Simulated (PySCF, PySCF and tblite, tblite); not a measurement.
# C₄H₈O: conformers and averaged spectra, part 2 of 2

PySCF and tblite. Atoms count from 0. Earlier steps stand in the parts before.

## 9. Couplings, conformer 1: B3LYP/pcJ-1

Job settings and geometry (Å):

```
{"job": {"xc": "B3LYP", "basis": "pcJ-1", "kind": "j"}, "charge": 0, "multiplicity": 1}
C      0.863802    -1.028295    -0.476093
C      0.104170     0.044210     0.303177
C     -1.404096    -0.059773     0.164930
C      0.609730     1.415717    -0.076096
O     -0.083532     2.352613    -0.366549
H      0.589470    -2.032706    -0.122837
H      0.627099    -0.974307    -1.550579
H      1.954114    -0.920209    -0.364181
H      0.385801    -0.061404     1.371004
H     -1.704104     0.042679    -0.889489
H     -1.909662     0.739068     0.725364
H     -1.766528    -1.031398     0.531990
H      1.729347     1.514290    -0.064429
```

The program printed:

```text
coarse grid: 10392 points
cycle   1  E = -232.2823980370  dE =  4.196e-01  |g| = 8.416e-01  |ddm| = 2.686e+00
cycle   2  E = -231.7740493202  dE =  5.083e-01  |g| = 1.814e+00  |ddm| = 2.562e+00
cycle   3  E = -232.4155764020  dE = -6.415e-01  |g| = 1.940e-01  |ddm| = 2.068e+00
cycle   4  E = -232.4231673905  dE = -7.591e-03  |g| = 8.625e-02  |ddm| = 2.087e-01
cycle   5  E = -232.4248521932  dE = -1.685e-03  |g| = 1.299e-02  |ddm| = 7.125e-02
cycle   6  E = -232.4248853984  dE = -3.321e-05  |g| = 4.314e-03  |ddm| = 1.127e-02
cycle   7  E = -232.4248892085  dE = -3.810e-06  |g| = 9.549e-04  |ddm| = 4.370e-03
final grid: 99016 points
cycle   8  E = -232.4760898487  dE = -1.083e-04  |g| = 7.270e-03  |ddm| = 1.818e-02
cycle   9  E = -232.4760675157  dE =  2.233e-05  |g| = 1.283e-02  |ddm| = 1.323e-02
cycle  10  E = -232.4760994569  dE = -3.194e-05  |g| = 2.240e-03  |ddm| = 1.002e-02
cycle  11  E = -232.4761003624  dE = -9.055e-07  |g| = 5.269e-04  |ddm| = 1.933e-03
cycle  12  E = -232.4761004218  dE = -5.941e-08  |g| = 8.677e-05  |ddm| = 3.858e-04
cycle  13  E = -232.4761004235  dE = -1.681e-09  |g| = 1.586e-05  |ddm| = 8.329e-05
cycle  14  E = -232.4761004235  dE = -5.195e-11  |g| = 3.900e-06  |ddm| = 1.400e-05
converged SCF energy = -232.4761004235

Indirect spin-spin couplings (Hz)
  i      j    bonds     total        FC       PSO       DSO        SD
  0 C    1 C    1     36.007    36.221    -0.421     0.207         -
  0 C    2 C    2      0.391     0.599    -0.201    -0.008         -
  0 C    3 C    2      0.702     0.826    -0.164     0.041         -
  0 C    4 O    3     -0.902    -0.854    -0.095     0.046         -
  0 C    5 H    1    137.363   135.642     1.106     0.616         -
  0 C    6 H    1    133.463   131.714     1.110     0.640         -
  0 C    7 H    1    131.778   129.985     1.171     0.622         -
  0 C    8 H    2     -7.100    -7.100     0.129    -0.129         -
  0 C    9 H    3      2.932     2.944     0.003    -0.014         -
  0 C   10 H    3     11.623    11.664     0.413    -0.453         -
  0 C   11 H    3      2.095     2.104     0.020    -0.029         -
  0 C   12 H    3      1.411     1.386    -0.027     0.053         -
  1 C    2 C    1     39.217    39.597    -0.593     0.213         -
  1 C    3 C    1     40.364    42.415    -2.327     0.276         -
  1 C    4 O    2      0.739    -1.490     2.193     0.036         -
  1 C    5 H    2     -3.177    -3.204     0.132    -0.104         -
  1 C    6 H    2     -3.265    -3.316     0.142    -0.092         -
  1 C    7 H    2     -2.983    -3.049     0.191    -0.126         -
  1 C    8 H    1    126.428   124.443     0.927     1.057         -
  1 C    9 H    2     -4.415    -4.483     0.146    -0.078         -
  1 C   10 H    2     -3.660    -3.710     0.146    -0.096         -
  1 C   11 H    2     -2.452    -2.467     0.120    -0.105         -
  1 C   12 H    2     25.992    26.311    -0.200    -0.120         -
  2 C    3 C    2     -1.511    -1.378    -0.148     0.016         -
  2 C    4 O    3     -1.639    -1.800     0.161    -0.000         -
  2 C    5 H    3      1.664     1.680     0.012    -0.027         -
  2 C    6 H    3      3.296     3.306     0.003    -0.013         -
  2 C    7 H    3     10.575    10.628     0.401    -0.453         -
  2 C    8 H    2     -3.522    -3.507     0.132    -0.148         -
  2 C    9 H    1    133.663   131.892     1.084     0.687         -
  2 C   10 H    1    136.721   135.027     1.024     0.670         -
  2 C   11 H    1    132.880   131.029     1.207     0.644         -
  2 C   12 H    3      2.682     2.733     0.413    -0.464         -
  3 C    4 O    1     34.218    13.202    21.064    -0.048         -
  3 C    5 H    3     13.928    13.919     0.371    -0.363         -
  3 C    6 H    3      2.151     2.092    -0.046     0.105         -
  3 C    7 H    3      4.073     4.223    -0.322     0.173         -
  3 C    8 H    2     -6.639    -6.598    -0.167     0.126         -
  3 C    9 H    3      2.255     2.389    -0.129    -0.005         -
  3 C   10 H    3      1.799     2.042    -0.258     0.016         -
  3 C   11 H    3     10.431    10.464     0.375    -0.407         -
  3 C   12 H    1    171.829   171.946    -1.158     1.041         -
  4 O    5 H    4     -0.610    -0.662    -0.176     0.228         -
  4 O    7 H    4      0.436     0.061     0.188     0.187         -
  4 O    8 H    3     -2.081    -2.393     0.073     0.240         -
  4 O   10 H    4     -0.186    -0.352     0.259    -0.093         -
  4 O   11 H    4     -0.806    -0.854    -0.170     0.218         -
  4 O   12 H    2     -4.202    -7.671     3.077     0.391         -
  5 H    6 H    2    -13.960   -14.040     2.532    -2.451         -
  5 H    7 H    2    -14.702   -14.783     2.586    -2.504         -
  5 H    8 H    3      7.112     7.202     0.236    -0.326         -
  5 H    9 H    4     -0.332    -0.219     0.514    -0.628         -
  5 H   11 H    4     -0.182    -0.186    -1.024     1.028         -
  5 H   12 H    4     -0.390    -0.346     1.411    -1.454         -
  6 H    7 H    2    -13.702   -13.790     2.525    -2.437         -
  6 H    8 H    3     16.209    16.288     2.686    -2.765         -
  6 H    9 H    4     -0.256    -0.278    -1.153     1.176         -
  6 H   10 H    4     -0.381    -0.297     1.469    -1.553         -
  6 H   11 H    4     -0.368    -0.255     0.494    -0.607         -
  6 H   12 H    4     -0.181    -0.117     0.343    -0.407         -
  7 H    8 H    3      3.077     3.138     0.274    -0.335         -
  7 H    9 H    4     -0.301    -0.217     1.460    -1.544         -
  7 H   10 H    4      3.372     3.432     1.721    -1.782         -
  8 H    9 H    3     14.109    14.193     2.679    -2.763         -
  8 H   10 H    3      3.283     3.363     0.284    -0.363         -
  8 H   11 H    3      4.320     4.412     0.279    -0.372         -
  8 H   12 H    3     -0.038    -0.002     0.318    -0.355         -
  9 H   10 H    2    -15.289   -15.395     2.337    -2.231         -
  9 H   11 H    2    -13.519   -13.618     2.521    -2.421         -
  9 H   12 H    4     -0.568    -0.450     1.462    -1.579         -
 10 H   11 H    2    -13.388   -13.480     2.604    -2.512         -
 10 H   12 H    4     -0.496    -0.352     1.568    -1.712         -
 11 H   12 H    4      1.646     1.706     1.731    -1.791         -
```

Run time: 25 s. Hardware: 1 thread of Arm Neoverse V1, shared host; peak memory 0.89 GiB.

This run: HOMO -7.12 eV, LUMO -0.90 eV; dipole 2.74 D.

## 10. Couplings, conformer 2: B3LYP/pcJ-1

Job settings and geometry (Å):

```
{"job": {"xc": "B3LYP", "basis": "pcJ-1", "kind": "j"}, "charge": 0, "multiplicity": 1}
C     -0.814013    -1.140113    -0.071444
C     -0.003068     0.105718    -0.420366
C      1.378190     0.085481     0.231594
C     -0.749857     1.337129     0.031398
O     -1.127061     2.223444    -0.685353
H     -0.980170    -1.214490     1.016140
H     -1.797111    -1.135850    -0.565666
H     -0.279268    -2.048739    -0.387152
H      0.099675     0.193387    -1.514032
H      1.298463     0.058459     1.331156
H      1.970033     0.971135    -0.044158
H      1.938685    -0.808422    -0.081367
H     -0.938886     1.373348     1.141519
```

The program printed:

```text
coarse grid: 10392 points
cycle   1  E = -232.2853630724  dE =  4.083e-01  |g| = 8.319e-01  |ddm| = 2.675e+00
cycle   2  E = -231.8114605393  dE =  4.739e-01  |g| = 1.770e+00  |ddm| = 2.312e+00
cycle   3  E = -232.4135482249  dE = -6.021e-01  |g| = 1.999e-01  |ddm| = 1.846e+00
cycle   4  E = -232.4218974855  dE = -8.349e-03  |g| = 8.232e-02  |ddm| = 2.023e-01
cycle   5  E = -232.4234367393  dE = -1.539e-03  |g| = 1.274e-02  |ddm| = 6.436e-02
cycle   6  E = -232.4234683668  dE = -3.163e-05  |g| = 4.355e-03  |ddm| = 1.063e-02
cycle   7  E = -232.4234723264  dE = -3.960e-06  |g| = 7.488e-04  |ddm| = 4.312e-03
final grid: 99016 points
cycle   8  E = -232.4747333940  dE = -1.080e-04  |g| = 7.058e-03  |ddm| = 1.836e-02
cycle   9  E = -232.4747125056  dE =  2.089e-05  |g| = 1.231e-02  |ddm| = 1.229e-02
cycle  10  E = -232.4747427211  dE = -3.022e-05  |g| = 2.264e-03  |ddm| = 8.960e-03
cycle  11  E = -232.4747436257  dE = -9.045e-07  |g| = 5.289e-04  |ddm| = 1.792e-03
cycle  12  E = -232.4747436836  dE = -5.795e-08  |g| = 9.196e-05  |ddm| = 3.686e-04
cycle  13  E = -232.4747436855  dE = -1.890e-09  |g| = 1.407e-05  |ddm| = 8.690e-05
cycle  14  E = -232.4747436856  dE = -3.962e-11  |g| = 3.839e-06  |ddm| = 1.344e-05
converged SCF energy = -232.4747436856

Indirect spin-spin couplings (Hz)
  i      j    bonds     total        FC       PSO       DSO        SD
  0 C    1 C    1     35.119    35.341    -0.430     0.207         -
  0 C    2 C    2     -0.995    -0.812    -0.177    -0.006         -
  0 C    3 C    2      0.154     0.244    -0.133     0.042         -
  0 C    4 O    3     -1.260    -1.037    -0.264     0.041         -
  0 C    5 H    1    130.918   129.116     1.154     0.647         -
  0 C    6 H    1    135.020   133.295     1.106     0.619         -
  0 C    7 H    1    136.678   134.945     1.110     0.623         -
  0 C    8 H    2     -2.158    -2.147     0.147    -0.158         -
  0 C    9 H    3      2.753     2.749     0.026    -0.022         -
  0 C   10 H    3     12.214    12.253     0.418    -0.457         -
  0 C   11 H    3      3.755     3.766    -0.001    -0.010         -
  0 C   12 H    3      0.967     0.949     0.011     0.007         -
  1 C    2 C    1     34.916    35.133    -0.425     0.208         -
  1 C    3 C    1     41.331    43.241    -2.186     0.276         -
  1 C    4 O    2     -0.201    -2.193     1.955     0.037         -
  1 C    5 H    2     -4.011    -4.126     0.219    -0.104         -
  1 C    6 H    2     -2.090    -2.097     0.123    -0.116         -
  1 C    7 H    2     -3.306    -3.357     0.151    -0.100         -
  1 C    8 H    1    138.823   137.219     0.539     1.064         -
  1 C    9 H    2     -3.965    -4.080     0.218    -0.104         -
  1 C   10 H    2     -2.069    -2.078     0.124    -0.115         -
  1 C   11 H    2     -3.316    -3.367     0.151    -0.100         -
  1 C   12 H    2     26.118    26.373    -0.152    -0.103         -
  2 C    3 C    2      0.040     0.129    -0.132     0.043         -
  2 C    4 O    3     -1.274    -1.039    -0.276     0.040         -
  2 C    5 H    3      2.744     2.740     0.027    -0.022         -
  2 C    6 H    3     12.243    12.282     0.418    -0.457         -
  2 C    7 H    3      3.780     3.791    -0.001    -0.010         -
  2 C    8 H    2     -2.293    -2.282     0.147    -0.157         -
  2 C    9 H    1    130.951   129.151     1.153     0.647         -
  2 C   10 H    1    135.168   133.448     1.101     0.619         -
  2 C   11 H    1    136.722   134.991     1.108     0.623         -
  2 C   12 H    3      0.905     0.888     0.017     0.000         -
  3 C    4 O    1     34.464    13.217    21.293    -0.046         -
  3 C    5 H    3      4.164     4.265    -0.252     0.151         -
  3 C    6 H    3      1.831     1.749    -0.053     0.136         -
  3 C    7 H    3     13.024    13.005     0.387    -0.369         -
  3 C    8 H    2     -6.131    -5.741    -0.413     0.023         -
  3 C    9 H    3      4.107     4.201    -0.246     0.152         -
  3 C   10 H    3      1.832     1.747    -0.052     0.137         -
  3 C   11 H    3     12.862    12.841     0.390    -0.369         -
  3 C   12 H    1    168.650   168.780    -1.194     1.065         -
  4 O    5 H    4      0.380     0.126     0.069     0.184         -
  4 O    7 H    4     -0.461    -0.481    -0.196     0.216         -
  4 O    8 H    3     -1.574    -2.188     0.603     0.010         -
  4 O    9 H    4      0.366     0.124     0.059     0.183         -
  4 O   11 H    4     -0.463    -0.478    -0.201     0.215         -
  4 O   12 H    2     -4.019    -7.507     3.097     0.390         -
  5 H    6 H    2    -13.507   -13.595     2.526    -2.438         -
  5 H    7 H    2    -14.717   -14.809     2.495    -2.403         -
  5 H    8 H    3     15.254    15.328     2.682    -2.757         -
  5 H    9 H    4     -0.223    -0.245    -1.091     1.113         -
  5 H   10 H    4     -0.411    -0.333     1.510    -1.588         -
  5 H   11 H    4     -0.417    -0.311     0.497    -0.603         -
  6 H    7 H    2    -14.300   -14.373     2.590    -2.517         -
  6 H    8 H    3      4.092     4.171     0.207    -0.285         -
  6 H    9 H    4     -0.414    -0.336     1.511    -1.589         -
  6 H   10 H    4      3.266     3.316     1.744    -1.794         -
  6 H   11 H    4     -0.227    -0.145     1.450    -1.531         -
  7 H    8 H    3      3.372     3.464     0.394    -0.486         -
  7 H    9 H    4     -0.417    -0.311     0.494    -0.600         -
  7 H   10 H    4     -0.224    -0.142     1.450    -1.532         -
  7 H   12 H    4     -0.333    -0.287     1.479    -1.526         -
  8 H    9 H    3     15.279    15.354     2.681    -2.755         -
  8 H   10 H    3      4.073     4.150     0.205    -0.283         -
  8 H   11 H    3      3.441     3.532     0.391    -0.483         -
  8 H   12 H    3      5.970     6.118     2.610    -2.758         -
  9 H   10 H    2    -13.520   -13.608     2.523    -2.435         -
  9 H   11 H    2    -14.712   -14.804     2.494    -2.402         -
 10 H   11 H    2    -14.299   -14.372     2.589    -2.516         -
 11 H   12 H    4     -0.332    -0.285     1.482    -1.529         -
```

Wall time 24 s (1 thread of Arm Neoverse V1, shared host); peak memory 0.89 GiB.

In short: HOMO -7.06 eV, LUMO -0.88 eV; dipole 2.86 D.

## 11. Boltzmann average: properties at WP04/pcSseg-1 in chloroform

Job settings and geometry (Å):

```
{"job": {"study": "conf", "smiles": "CC(C)C=O", "search": {"seed": 1274, "n_embed": 90, "ff_keep": 14, "window": 3.0, "nmax": 8, "temps": [200, 250, 298.15, 350, 400], "t_ref": 298.15, "order": 0.001, "geom": true}, "level": {"nmr": {"xc": "WP04", "basis": "pcSseg-1", "solvent": "chloroform"}, "sp": {"xc": "PBE0", "basis": "def2-TZVP", "solvent": "chloroform"}, "j": {"xc": "B3LYP", "basis": "pcJ-1", "top": 4}}, "kind": "conf"}, "charge": 0, "multiplicity": 1}
C      0.863802    -1.028295    -0.476093
C      0.104170     0.044210     0.303177
C     -1.404096    -0.059773     0.164930
C      0.609730     1.415717    -0.076096
O     -0.083532     2.352613    -0.366549
H      0.589470    -2.032706    -0.122837
H      0.627099    -0.974307    -1.550579
H      1.954114    -0.920209    -0.364181
H      0.385801    -0.061404     1.371004
H     -1.704104     0.042679    -0.889489
H     -1.909662     0.739068     0.725364
H     -1.766528    -1.031398     0.531990
H      1.729347     1.514290    -0.064429
```

The program printed:

```text
conformer  sym    E(xTB)   E(DFT)   G(298.15 K)  weight  dipole/D
    1     C1      0.209    0.000    0.000   0.8420    3.380
    2     Cs      0.000    0.480    0.992   0.1580    3.483

mean shielding (ppm) by class
class atoms           200 K      250 K   298.15 K      350 K      400 K
  0 C  0,2          155.144     155.11    155.084    155.061    155.044
  1 C  1            125.342    125.331    125.322    125.315    125.309
  2 C  3            -40.824    -40.853    -40.875    -40.894    -40.909
  3 O  4           -290.843   -290.892   -290.929   -290.961   -290.986
  4 H  5,6,7         30.417     30.417     30.417     30.417     30.416
  5 H  8             29.404     29.409     29.413     29.417     29.419
  6 H  12            22.173     22.182     22.189     22.194     22.199
```

The search (ETKDG and KDG, MMFF94s, GFN2-xTB) embedded 90 structures, kept 2 distinct ones after the force field and 2 after xTB; 2 were carried on (window 3.0 kcal/mol at the search's own energies). Energies: PBE0/def2-TZVP in chloroform with D3(BJ).

Conformer by conformer (298 K):

| no. | group | mirror pair | ΔE xTB | ΔE DFT | ΔG | weight (%) | μ (D) | C0–C1–C3–O4 (°) | A, B, C (GHz) |
| --- | --- | --- | --- | --- | --- | --- | --- | --- | --- |
| 1 | C1 | yes | 0.21 | 0.00 | 0.00 | 84.2 | 3.38 | 132 | 7.63, 4.09, 2.96 |
| 2 | Cs | no | 0.00 | 0.48 | 0.99 | 15.8 | 3.48 | -120 | 7.71, 3.74, 2.83 |

Energies in kcal/mol. ΔG holds xTB vibrations and rotation, symmetry numbers and mirror pairs.

Weights (%) by temperature:

| no. | 200 K | 250 K | 298 K | 350 K | 400 K |
| --- | --- | --- | --- | --- | --- |
| 1 | 89.6 | 86.6 | 84.2 | 82.2 | 80.6 |
| 2 | 10.4 | 13.4 | 15.8 | 17.8 | 19.4 |

Other ways of weighting, at the same temperature:

| scheme | 1 | 2 | mean μ (D) |
| --- | --- | --- | --- |
| DFT free energy | 84 | 16 | 3.40 |
| DFT energy, symmetry counted | 82 | 18 | 3.40 |
| DFT energy alone | 69 | 31 | 3.41 |
| xTB energy, symmetry counted | 58 | 42 | 3.42 |
| xTB free energy | 62 | 38 | 3.42 |
| lowest conformer only | 100 | 0 | 3.38 |
| equal weights | 50 | 50 | 3.43 |

Shifts against references run at the same level ($^{13}$C TMS 173.1, $^{1}$H TMS 31.55, $^{17}$O H2O 324.9 ppm of shielding), by class of atoms, at 298 K:

| atoms | environment | no. 1 | no. 2 | average | measured |
| --- | --- | --- | --- | --- | --- |
| C3 | aldehyde carbonyl carbon | 213.8 | 214.8 | 214.0 | – |
| C1 | sp3 CH α to a carbonyl | 47.7 | 48.1 | 47.8 | 41.1 |
| C0, C2 | methyl carbon | 17.9 | 19.0 | 18.0 | 15.5 |
| H12 | hydrogen on an aldehyde carbonyl carbon | 9.40 | 9.12 | 9.36 | – |
| H8 | hydrogen on an sp3 CH α to a carbonyl | 2.16 | 2.00 | 2.13 | 2.39 |
| H5, H6, H7 and 3 more | hydrogen on a methyl carbon | 1.13 | 1.14 | 1.13 | 1.13 |
| O4 | aldehyde oxygen | 615.6 | 617.1 | 615.8 | – |

Measured: solution, not stated per compound (mostly CDCl3 or CCl4); Pretsch, Buehlmann, Badertscher, Structure Determination of Organic Compounds, 4th ed. (2009).

Couplings (Hz, B3LYP/pcJ-1; one pair named for each class, the eight largest averages at most for each number of bonds), from conformers that hold 100 % of the weight:

| pair | bonds | no. 1 | no. 2 | average |
| --- | --- | --- | --- | --- |
| C3–H12 | 1 | 171.8 | 168.7 | 171.3 |
| C0–H5 | 1 | 134.3 | 134.2 | 134.3 |
| C1–H8 | 1 | 126.4 | 138.8 | 128.4 |
| C1–C3 | 1 | 40.4 | 41.3 | 40.5 |
| C0–C1 | 1 | 37.6 | 35.0 | 37.2 |
| C3–O4 | 1 | 34.2 | 34.5 | 34.3 |
| C1–H12 | 2 | 26.0 | 26.1 | 26.0 |
| H5–H6 | 2 | -14.1 | -14.2 | -14.1 |
| C3–H8 | 2 | -6.6 | -6.1 | -6.6 |
| C0–H8 | 2 | -5.3 | -2.2 | -4.8 |
| O4–H12 | 2 | -4.2 | -4.0 | -4.2 |
| C1–H5 | 2 | -3.3 | -3.1 | -3.3 |
| C1–O4 | 2 | 0.7 | -0.2 | 0.6 |
| H5–H8 | 3 | 8.0 | 7.6 | 8.0 |
| C3–H5 | 3 | 5.8 | 6.3 | 5.9 |
| C0–H9 | 3 | 5.4 | 6.2 | 5.5 |
| O4–H8 | 3 | -2.1 | -1.6 | -2.0 |
| C0–H12 | 3 | 2.0 | 0.9 | 1.9 |
| C0–O4 | 3 | -1.3 | -1.3 | -1.3 |
| H8–H12 | 3 | 0.0 | 6.0 | 0.9 |

Effective distances for nuclear Overhauser effects, ⟨r⁻⁶⟩^(−1/6) as a mean over all pairs of two classes, so longer than the nearest pair where a class holds remote atoms (Å): H8···H12 2.57; H5···H8 2.62; H5···H12 3.07.

## 12. What came out

The summary covers parts 1 to 2.

```
                                              quantity                                                value
                                            conformers  2; the first in weight is no. 1 (C1), 84 % at 298 K
                               root-mean-square dipole                                               3.40 D
averaged $^{13}$C shifts (WP04/pcSseg-1 in chloroform)                                214.0, 47.8, 18.0 ppm
 averaged $^{1}$H shifts (WP04/pcSseg-1 in chloroform)                                 9.36, 2.13, 1.13 ppm
```

At 298 K conformer 1 holds 84 % of the ensemble (90 % at 200 K, 81 % at 400 K). xTB puts no. 2 lowest, DFT no. 1. Among conformers over 5 %, H12 differs by 0.28 ppm, while the average moves by 0.03 ppm from 200 to 400 K. Against 2 measured $^{13}$C shifts the average misses by 4.6 ppm, the leading conformer alone by 4.5 ppm. Against 2 measured $^{1}$H shifts the average misses by 0.13 ppm, the leading conformer alone by 0.12 ppm. Vibration is missing from the shifts, so part of that gap is not the functional's. Among vicinal couplings, H8–H12 differs most between the conformers listed (0.0 for no. 1, 6.0 for no. 2; average 0.9 Hz).
